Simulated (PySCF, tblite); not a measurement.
# C2H4O: diradical character, part 2 of 4

tblite 0.8.0 and PySCF 2.14.0. Atoms count from 0. Earlier steps stand in the parts before.

## 8. Diradical character: BP86/def2-TZVP, geometry of multiplicity 3

Job settings and geometry (Å):

```
{"job": {"kind": "bs", "xc": "BP86", "basis": "def2-TZVP", "rks": true, "grid": 1}, "charge": 0, "high_spin_multiplicity": 3}
C      1.520881    -0.083182     0.336881
O      0.420203    -0.732734     0.029922
C     -0.799944    -0.006065     0.003514
H      2.233338     0.316215    -0.404119
H     -1.037408     0.393298     1.002101
H     -1.585751    -0.706373    -0.307434
H     -0.744650     0.828650    -0.715018
```

With the program's defaults for keys left out, this is: BP86/def2-TZVP high-spin, broken-symmetry and restricted single points, gas phase.

Log:

```text
high-spin state, multiplicity 3
final grid: 25432 points
cycle   1  E = -153.7349837902  dE = -2.496e-02  |g| = 1.482e-01  |ddm| = 3.531e-01
cycle   2  E = -153.7062452434  dE =  2.874e-02  |g| = 3.217e-01  |ddm| = 2.551e-01
cycle   3  E = -153.7435304919  dE = -3.729e-02  |g| = 2.903e-02  |ddm| = 1.602e-01
cycle   4  E = -153.7438551402  dE = -3.246e-04  |g| = 1.003e-02  |ddm| = 3.390e-02
cycle   5  E = -153.7439053935  dE = -5.025e-05  |g| = 3.545e-03  |ddm| = 1.117e-02
cycle   6  E = -153.7439105984  dE = -5.205e-06  |g| = 1.514e-03  |ddm| = 3.888e-03
cycle   7  E = -153.7439116719  dE = -1.074e-06  |g| = 1.509e-04  |ddm| = 1.597e-03
cycle   8  E = -153.7439116878  dE = -1.588e-08  |g| = 3.458e-05  |ddm| = 2.195e-04
cycle   9  E = -153.7439116884  dE = -5.373e-10  |g| = 9.457e-06  |ddm| = 3.316e-05
converged SCF energy = -153.7439116884

broken-symmetry state, M_S = 0, start: spins of the second site flipped
final grid: 25432 points
cycle   1  E = -153.7329506574  dE = -7.057e-03  |g| = 6.131e-02  |ddm| = 4.290e-01
cycle   2  E = -153.7312731622  dE =  1.677e-03  |g| = 9.060e-02  |ddm| = 2.515e-01
cycle   3  E = -153.7352977418  dE = -4.025e-03  |g| = 3.234e-02  |ddm| = 1.258e-01
cycle   4  E = -153.7356945732  dE = -3.968e-04  |g| = 4.369e-03  |ddm| = 2.391e-02
cycle   5  E = -153.7357027708  dE = -8.198e-06  |g| = 1.614e-03  |ddm| = 6.850e-03
cycle   6  E = -153.7357041505  dE = -1.380e-06  |g| = 4.426e-04  |ddm| = 2.190e-03
cycle   7  E = -153.7357042498  dE = -9.934e-08  |g| = 1.899e-04  |ddm| = 7.746e-04
cycle   8  E = -153.7357042919  dE = -4.208e-08  |g| = 1.139e-04  |ddm| = 4.850e-04
cycle   9  E = -153.7357043164  dE = -2.451e-08  |g| = 6.404e-05  |ddm| = 3.673e-04
cycle  10  E = -153.7357043511  dE = -3.472e-08  |g| = 3.787e-05  |ddm| = 8.563e-04
cycle  11  E = -153.7357043603  dE = -9.137e-09  |g| = 2.834e-05  |ddm| = 4.244e-04
converged SCF energy = -153.7357043603

<S^2> high spin = 2.0038, broken symmetry = 0.8553
E(HS) - E(BS) = -1801.30 cm-1
J_noodleman = 1801.30 cm-1
J_unprojected = 900.65 cm-1
J_yamaguchi = 1568.33 cm-1

restricted closed-shell singlet
final grid: 25432 points
cycle   1  E = -153.5852442113  dE =  1.203e-01  |g| = 5.793e-01  |ddm| = 2.025e+00
cycle   2  E = -153.4352411137  dE =  1.500e-01  |g| = 1.254e+00  |ddm| = 2.114e+00
cycle   3  E = -153.6997702148  dE = -2.645e-01  |g| = 2.655e-01  |ddm| = 5.760e-01
cycle   4  E = -153.7115481438  dE = -1.178e-02  |g| = 1.714e-01  |ddm| = 3.302e-01
cycle   5  E = -153.6961846155  dE =  1.536e-02  |g| = 1.783e-01  |ddm| = 9.457e-01
cycle   6  E = -153.7085974748  dE = -1.241e-02  |g| = 1.144e-01  |ddm| = 1.329e+00
cycle   7  E = -153.7171268421  dE = -8.529e-03  |g| = 3.152e-02  |ddm| = 5.294e-01
cycle   8  E = -153.7167058607  dE =  4.210e-04  |g| = 3.083e-02  |ddm| = 1.458e-01
cycle   9  E = -153.7173462629  dE = -6.404e-04  |g| = 4.713e-03  |ddm| = 1.714e-01
cycle  10  E = -153.7173576464  dE = -1.138e-05  |g| = 1.226e-03  |ddm| = 2.542e-02
cycle  11  E = -153.7173517274  dE =  5.919e-06  |g| = 2.979e-03  |ddm| = 2.077e-02
cycle  12  E = -153.7173581089  dE = -6.381e-06  |g| = 6.443e-04  |ddm| = 1.932e-02
cycle  13  E = -153.7173582634  dE = -1.545e-07  |g| = 4.525e-04  |ddm| = 6.008e-03
cycle  14  E = -153.7173583277  dE = -6.430e-08  |g| = 5.670e-05  |ddm| = 2.155e-03
cycle  15  E = -153.7173583301  dE = -2.388e-09  |g| = 2.655e-06  |ddm| = 2.990e-04
converged SCF energy = -153.7173583301
```

Wall time 16 s (1 thread of Arm Neoverse N1, shared host); peak memory 0.32 GiB.

From this job:

```
                                                                           quantity          value
                                                                      J (Yamaguchi)      1568 cm⁻¹
                                                      low less high spin, projected   9.0 kcal/mol
closed shell less high spin (no spin gap: the broken-symmetry state lies far lower)  16.7 kcal/mol
```

## 9. Diradical character: BHandHLYP/def2-TZVP, geometry of multiplicity 3

The job, as its differences from that of step 8:

```diff
@@ -1,2 +1,2 @@
-{"job": {"kind": "bs", "xc": "BP86", "basis": "def2-TZVP", "rks": true, "grid": 1}, "charge": 0, "high_spin_multiplicity": 3}
+{"job": {"kind": "bs", "xc": "BHandHLYP", "basis": "def2-TZVP", "rks": true, "grid": 1}, "charge": 0, "high_spin_multiplicity": 3}
 C      1.520881    -0.083182     0.336881
```

Method: BHandHLYP/def2-TZVP high-spin, broken-symmetry and restricted single points, gas phase.

Log:

```text
high-spin state, multiplicity 3
final grid: 25432 points
cycle   1  E = -153.6573188196  dE = -1.062e-02  |g| = 3.906e-02  |ddm| = 1.463e-01
cycle   2  E = -153.6580779257  dE = -7.591e-04  |g| = 2.512e-02  |ddm| = 5.964e-02
cycle   3  E = -153.6584122596  dE = -3.343e-04  |g| = 9.610e-03  |ddm| = 1.723e-02
cycle   4  E = -153.6584786740  dE = -6.641e-05  |g| = 4.322e-03  |ddm| = 9.619e-03
cycle   5  E = -153.6585051371  dE = -2.646e-05  |g| = 1.706e-03  |ddm| = 8.379e-03
cycle   6  E = -153.6585085355  dE = -3.398e-06  |g| = 6.316e-04  |ddm| = 3.280e-03
cycle   7  E = -153.6585088527  dE = -3.173e-07  |g| = 1.914e-04  |ddm| = 7.775e-04
cycle   8  E = -153.6585088855  dE = -3.274e-08  |g| = 4.970e-05  |ddm| = 2.439e-04
cycle   9  E = -153.6585088888  dE = -3.331e-09  |g| = 1.586e-05  |ddm| = 9.863e-05
converged SCF energy = -153.6585088888

broken-symmetry state, M_S = 0, start: spins of the second site flipped
final grid: 25432 points
cycle   1  E = -153.6469844402  dE = -1.075e-02  |g| = 3.136e-02  |ddm| = 1.650e-01
cycle   2  E = -153.6494777568  dE = -2.493e-03  |g| = 1.521e-02  |ddm| = 7.383e-02
cycle   3  E = -153.6505130331  dE = -1.035e-03  |g| = 1.184e-02  |ddm| = 5.543e-02
cycle   4  E = -153.6509537344  dE = -4.407e-04  |g| = 5.785e-03  |ddm| = 3.696e-02
cycle   5  E = -153.6511036100  dE = -1.499e-04  |g| = 3.965e-03  |ddm| = 2.564e-02
cycle   6  E = -153.6511427674  dE = -3.916e-05  |g| = 8.698e-04  |ddm| = 1.784e-02
cycle   7  E = -153.6511446730  dE = -1.906e-06  |g| = 5.374e-04  |ddm| = 2.103e-03
cycle   8  E = -153.6511461110  dE = -1.438e-06  |g| = 4.560e-04  |ddm| = 1.813e-03
cycle   9  E = -153.6511476409  dE = -1.530e-06  |g| = 3.866e-04  |ddm| = 2.108e-03
cycle  10  E = -153.6511503061  dE = -2.665e-06  |g| = 2.455e-04  |ddm| = 4.904e-03
cycle  11  E = -153.6511518604  dE = -1.554e-06  |g| = 6.653e-05  |ddm| = 6.265e-03
cycle  12  E = -153.6511519221  dE = -6.166e-08  |g| = 2.572e-05  |ddm| = 1.273e-03
cycle  13  E = -153.6511519236  dE = -1.548e-09  |g| = 1.389e-05  |ddm| = 1.605e-04
converged SCF energy = -153.6511519236

<S^2> high spin = 2.0067, broken symmetry = 0.8098
E(HS) - E(BS) = -1614.67 cm-1
J_noodleman = 1614.67 cm-1
J_unprojected = 807.33 cm-1
J_yamaguchi = 1348.97 cm-1

restricted closed-shell singlet
final grid: 25432 points
cycle   1  E = -153.6318259187  dE = -9.280e-03  |g| = 1.023e-01  |ddm| = 3.482e-01
cycle   2  E = -153.6315342280  dE =  2.917e-04  |g| = 1.129e-01  |ddm| = 1.156e-01
cycle   3  E = -153.6336408767  dE = -2.107e-03  |g| = 1.039e-02  |ddm| = 6.351e-02
cycle   4  E = -153.6336664285  dE = -2.555e-05  |g| = 2.016e-03  |ddm| = 1.040e-02
cycle   5  E = -153.6336688075  dE = -2.379e-06  |g| = 4.304e-04  |ddm| = 4.131e-03
cycle   6  E = -153.6336689495  dE = -1.420e-07  |g| = 1.205e-04  |ddm| = 1.071e-03
cycle   7  E = -153.6336689652  dE = -1.576e-08  |g| = 7.510e-05  |ddm| = 3.274e-04
cycle   8  E = -153.6336689723  dE = -7.102e-09  |g| = 3.851e-05  |ddm| = 1.842e-04
converged SCF energy = -153.6336689723
```

Run time: 11 s. Hardware: 1 thread of Arm Neoverse N1, shared host; peak memory 0.37 GiB.

In short:

```
                                                                           quantity          value
                                                                      J (Yamaguchi)      1349 cm⁻¹
                                                      low less high spin, projected   7.7 kcal/mol
closed shell less high spin (no spin gap: the broken-symmetry state lies far lower)  15.6 kcal/mol
```

## 10. Diradical character: CASSCF and SC-NEVPT2/def2-TZVP (2,2) in dichloromethane, geometry of multiplicity 3

The job, as its differences from that of step 9:

```diff
@@ -1,2 +1,2 @@
-{"job": {"kind": "bs", "xc": "BHandHLYP", "basis": "def2-TZVP", "rks": true, "grid": 1}, "charge": 0, "high_spin_multiplicity": 3}
+{"job": {"kind": "cas", "basis": "def2-TZVP", "active": "natural", "max": 8, "thr": 0.006, "orbitals": "low", "solvent": "dichloromethane"}, "charge": 0, "high_spin_multiplicity": 3}
 C      1.520881    -0.083182     0.336881
```

Method: CASSCF and SC-NEVPT2/def2-TZVP spin states, IEF-PCM dichloromethane.

Log:

```text
start orbitals: natural orbitals of the high-spin HF determinant (converged)
active space: 2 electrons in 2 orbitals, 11 closed; orbitals optimised for multiplicities 1
macro   0  E = -152.8254811133  dE =  0.000e+00  |g| = 3.757e-01
macro   1  E = -152.8417661238  dE = -1.629e-02  |g| = 8.962e-02
macro   2  E = -152.8448803270  dE = -3.114e-03  |g| = 5.778e-02
macro   3  E = -152.8462259102  dE = -1.346e-03  |g| = 4.414e-02
macro   4  E = -152.8468512402  dE = -6.253e-04  |g| = 2.819e-02
macro   5  E = -152.8470340051  dE = -1.828e-04  |g| = 1.226e-02
macro   6  E = -152.8470780513  dE = -4.405e-05  |g| = 5.098e-03
macro   7  E = -152.8470867602  dE = -8.709e-06  |g| = 2.480e-03
macro   8  E = -152.8470881711  dE = -1.411e-06  |g| = 1.289e-03
macro   9  E = -152.8470885898  dE = -4.187e-07  |g| = 6.888e-04
macro  10  E = -152.8470887752  dE = -1.854e-07  |g| = 5.323e-04
macro  11  E = -152.8470888732  dE = -9.797e-08  |g| = 3.826e-04
macro  12  E = -152.8470889217  dE = -4.851e-08  |g| = 2.232e-04
CASSCF converged, mean energy = -152.8470889217
2S+1 = 3  root 0  E(CAS) = -152.75652438  E(NEVPT2) = -153.31951291  occupations 1.000 1.000
2S+1 = 1  root 0  E(CAS) = -152.84708892  E(NEVPT2) = -153.35462984  occupations 1.903 0.097
2S+1 = 1  root 1  E(CAS) = -152.55367383  E(NEVPT2) = -153.26661798  occupations 1.025 0.975
2S+1 = 1  root 2  E(CAS) = -152.37420242  E(NEVPT2) = -153.13417056  occupations 1.903 0.097
D(spin-spin) = -1.0329 cm-1, E/D = 0.141
D(spin-orbit) = -0.0146 cm-1, D(total) = -1.0257 cm-1, E/D = 0.135
```

Wall time 4.9 s (1 thread of Arm Neoverse N1, shared host); peak memory 0.37 GiB.

The solvent's field is frozen at that of the high-spin determinant; only differences between these total energies have meaning.

J and the spin gap of this run are not to be taken as properties: the orbitals were optimised for multiplicity 1 alone, so the other state lies too high.

## 11. Diradical character: BHandHLYP/def2-TZVP, X2C, grid 0, geometry of multiplicity 3

Job settings and geometry (Å):

```
{"job": {"kind": "bs", "xc": "BHandHLYP", "basis": "def2-TZVP", "rks": true, "grid": 0, "x2c": true}, "charge": 0, "high_spin_multiplicity": 3}
C      1.520881    -0.083182     0.336881
O      0.420203    -0.732734     0.029922
C     -0.799944    -0.006065     0.003514
H      2.233338     0.316215    -0.404119
H     -1.037408     0.393298     1.002101
H     -1.585751    -0.706373    -0.307434
H     -0.744650     0.828650    -0.715018
```

Method: BHandHLYP/def2-TZVP high-spin, broken-symmetry and restricted single points, scalar X2C, gas phase.

Log:

```text
high-spin state, multiplicity 3
final grid: 5744 points
cycle   1  E = -153.6963440051  dE =  2.530e-01  |g| = 2.927e-01  |ddm| = 1.431e+00
cycle   2  E = -153.7000201154  dE = -3.676e-03  |g| = 3.193e-01  |ddm| = 3.594e-01
cycle   3  E = -153.7357739986  dE = -3.575e-02  |g| = 5.302e-02  |ddm| = 1.707e-01
cycle   4  E = -153.7373539103  dE = -1.580e-03  |g| = 1.356e-02  |ddm| = 5.936e-02
cycle   5  E = -153.7375659640  dE = -2.121e-04  |g| = 5.979e-03  |ddm| = 2.788e-02
cycle   6  E = -153.7376093272  dE = -4.336e-05  |g| = 2.503e-03  |ddm| = 9.937e-03
cycle   7  E = -153.7376185090  dE = -9.182e-06  |g| = 9.198e-04  |ddm| = 4.992e-03
cycle   8  E = -153.7376194812  dE = -9.722e-07  |g| = 3.286e-04  |ddm| = 1.570e-03
cycle   9  E = -153.7376195982  dE = -1.169e-07  |g| = 9.500e-05  |ddm| = 5.589e-04
cycle  10  E = -153.7376196083  dE = -1.019e-08  |g| = 2.955e-05  |ddm| = 1.388e-04
cycle  11  E = -153.7376196096  dE = -1.226e-09  |g| = 1.117e-05  |ddm| = 4.851e-05
converged SCF energy = -153.7376196096

broken-symmetry state, M_S = 0, start: spins of the second site flipped
final grid: 5744 points
cycle   1  E = -153.7259998508  dE = -1.083e-02  |g| = 3.135e-02  |ddm| = 1.658e-01
cycle   2  E = -153.7284996416  dE = -2.500e-03  |g| = 1.516e-02  |ddm| = 7.398e-02
cycle   3  E = -153.7295482202  dE = -1.049e-03  |g| = 1.158e-02  |ddm| = 5.624e-02
cycle   4  E = -153.7299817662  dE = -4.335e-04  |g| = 5.636e-03  |ddm| = 3.685e-02
cycle   5  E = -153.7301290092  dE = -1.472e-04  |g| = 3.943e-03  |ddm| = 2.626e-02
cycle   6  E = -153.7301621811  dE = -3.317e-05  |g| = 7.344e-04  |ddm| = 1.657e-02
cycle   7  E = -153.7301629714  dE = -7.903e-07  |g| = 3.050e-04  |ddm| = 1.540e-03
cycle   8  E = -153.7301632916  dE = -3.201e-07  |g| = 2.219e-04  |ddm| = 9.519e-04
cycle   9  E = -153.7301635087  dE = -2.171e-07  |g| = 1.857e-04  |ddm| = 6.434e-04
cycle  10  E = -153.7301638367  dE = -3.280e-07  |g| = 1.510e-04  |ddm| = 1.114e-03
cycle  11  E = -153.7301643863  dE = -5.496e-07  |g| = 6.734e-05  |ddm| = 2.949e-03
cycle  12  E = -153.7301644931  dE = -1.068e-07  |g| = 2.071e-05  |ddm| = 1.693e-03
cycle  13  E = -153.7301644959  dE = -2.764e-09  |g| = 1.154e-05  |ddm| = 2.416e-04
converged SCF energy = -153.7301644959

<S^2> high spin = 2.0068, broken symmetry = 0.8097
E(HS) - E(BS) = -1636.21 cm-1
J_noodleman = 1636.21 cm-1
J_unprojected = 818.10 cm-1
J_yamaguchi = 1366.79 cm-1

restricted closed-shell singlet
final grid: 5744 points
cycle   1  E = -153.7107454823  dE = -9.301e-03  |g| = 1.026e-01  |ddm| = 3.501e-01
cycle   2  E = -153.7104457695  dE =  2.997e-04  |g| = 1.135e-01  |ddm| = 1.163e-01
cycle   3  E = -153.7125718902  dE = -2.126e-03  |g| = 1.040e-02  |ddm| = 6.386e-02
cycle   4  E = -153.7125975441  dE = -2.565e-05  |g| = 2.025e-03  |ddm| = 1.046e-02
cycle   5  E = -153.7125999388  dE = -2.395e-06  |g| = 4.257e-04  |ddm| = 4.166e-03
cycle   6  E = -153.7126000746  dE = -1.357e-07  |g| = 1.129e-04  |ddm| = 1.059e-03
cycle   7  E = -153.7126000866  dE = -1.207e-08  |g| = 6.773e-05  |ddm| = 2.941e-04
cycle   8  E = -153.7126000913  dE = -4.689e-09  |g| = 3.178e-05  |ddm| = 1.427e-04
converged SCF energy = -153.7126000913
```

Wall time 6.5 s (1 thread of Arm Neoverse N1, shared host); peak memory 0.37 GiB.

From this job:

```
                                                                           quantity          value
                                                                      J (Yamaguchi)      1367 cm⁻¹
                                                      low less high spin, projected   7.8 kcal/mol
closed shell less high spin (no spin gap: the broken-symmetry state lies far lower)  15.7 kcal/mol
```

## 12. Diradical character: CASSCF and SC-NEVPT2/def2-TZVP (2,2), other SCF options, geometry of multiplicity 3

Job settings and geometry (Å):

```
{"job": {"kind": "cas", "basis": "def2-TZVP", "active": "natural", "max": 8, "scf": {"max_cycle": 99}, "max_cycle": 30}, "charge": 0, "high_spin_multiplicity": 3}
C      1.520881    -0.083182     0.336881
O      1.190678    -0.278048     0.244793
C     -0.799944    -0.006065     0.003514
H      2.233338     0.316215    -0.404119
H     -1.037408     0.393298     1.002101
H     -1.585751    -0.706373    -0.307434
H     -0.744650     0.828650    -0.715018
```

Method: CASSCF and SC-NEVPT2/def2-TZVP spin states, gas phase.

Log:

```text
start orbitals: natural orbitals of the high-spin HF determinant (converged)
active space: 2 electrons in 2 orbitals, 11 closed; orbitals optimised for multiplicities 3 1
macro   0  E = -141.8636785505  dE =  0.000e+00  |g| = 1.349e-01
macro   1  E = -141.8675891377  dE = -3.911e-03  |g| = 4.796e-02
macro   2  E = -141.8687465599  dE = -1.157e-03  |g| = 2.365e-02
macro   3  E = -141.8688994824  dE = -1.529e-04  |g| = 1.301e-02
macro   4  E = -141.8689489163  dE = -4.943e-05  |g| = 4.499e-03
macro   5  E = -141.8689549257  dE = -6.009e-06  |g| = 2.504e-03
macro   6  E = -141.8689562912  dE = -1.366e-06  |g| = 9.262e-04
macro   7  E = -141.8689564294  dE = -1.383e-07  |g| = 3.150e-04
macro   8  E = -141.8689564501  dE = -2.064e-08  |g| = 1.113e-04
CASSCF converged, mean energy = -141.8689564501
2S+1 = 3  root 0  E(CAS) = -141.87524547  E(NEVPT2) = -142.34656139  occupations 1.000 1.000
2S+1 = 1  root 0  E(CAS) = -141.86266743  E(NEVPT2) = -142.33708806  occupations 1.338 0.662
2S+1 = 1  root 1  E(CAS) = -141.68443539  E(NEVPT2) = -142.29420791  occupations 1.978 0.022
2S+1 = 1  root 2  E(CAS) = -141.52975741  E(NEVPT2) = -142.22305275  occupations 1.989 0.011
D(spin-spin) = 0.4863 cm-1, E/D = 0.243
D(spin-orbit) = 0.1280 cm-1, D(total) = 0.6136 cm-1, E/D = 0.193
```

It took 4.8 s on 1 thread of Arm Neoverse N1, shared host; peak memory 0.37 GiB.

**Diagnosis.** The input is at fault (atoms too close), so its values are no properties of the molecule.

## 13. Diradical character: CASSCF and SC-NEVPT2/def2-TZVP (2,2), geometry of multiplicity 1

Job settings and geometry (Å):

```
{"job": {"kind": "cas", "basis": "def2-TZVP", "active": "magnetic"}, "charge": 0, "high_spin_multiplicity": 3}
C      1.432151     0.140612     0.437742
O      0.529424    -0.141610    -0.440771
C     -0.834057    -0.008472    -0.043429
H      2.384148    -0.042698    -0.132465
H     -0.873896     0.297289     1.011702
H     -1.326622    -0.978695    -0.194988
H     -1.304479     0.743383    -0.691944
```

Level: CASSCF and SC-NEVPT2/def2-TZVP spin states, gas phase.

Log:

```text
start orbitals: natural orbitals of the high-spin HF determinant (converged)
active space: 2 electrons in 2 orbitals, 11 closed; orbitals optimised for multiplicities 3 1
macro   0  E = -152.8552899023  dE =  0.000e+00  |g| = 2.151e-01
macro   1  E = -152.8597302246  dE = -4.440e-03  |g| = 6.655e-02
macro   2  E = -152.8602343039  dE = -5.041e-04  |g| = 4.028e-02
macro   3  E = -152.8603115700  dE = -7.727e-05  |g| = 8.562e-03
macro   4  E = -152.8603187270  dE = -7.157e-06  |g| = 2.575e-03
macro   5  E = -152.8603198069  dE = -1.080e-06  |g| = 9.051e-04
macro   6  E = -152.8603199164  dE = -1.096e-07  |g| = 2.734e-04
macro   7  E = -152.8603199291  dE = -1.261e-08  |g| = 7.509e-05
CASSCF converged, mean energy = -152.8603199291
2S+1 = 3  root 0  E(CAS) = -152.83651271  E(NEVPT2) = -153.35575717  occupations 1.000 1.000
2S+1 = 1  root 0  E(CAS) = -152.88412715  E(NEVPT2) = -153.41557268  occupations 1.939 0.061
2S+1 = 1  root 1  E(CAS) = -152.72644276  E(NEVPT2) = -153.29448625  occupations 1.000 1.000
2S+1 = 1  root 2  E(CAS) = -152.56300078  E(NEVPT2) = -153.14053473  occupations 1.939 0.061
D(spin-spin) = 0.6425 cm-1, E/D = 0.235
D(spin-orbit) = -0.0152 cm-1, D(total) = 0.6276 cm-1, E/D = 0.240
```

Run time: 4.7 s. Hardware: 1 thread of Arm Neoverse N1, shared host; peak memory 0.37 GiB.

From this job:

```
                   quantity           value
low less high spin (NEVPT2)  -37.5 kcal/mol
         diradical index y0            0.06
               zero-field D      0.628 cm⁻¹
```

(Continued in part 3 of 4.)
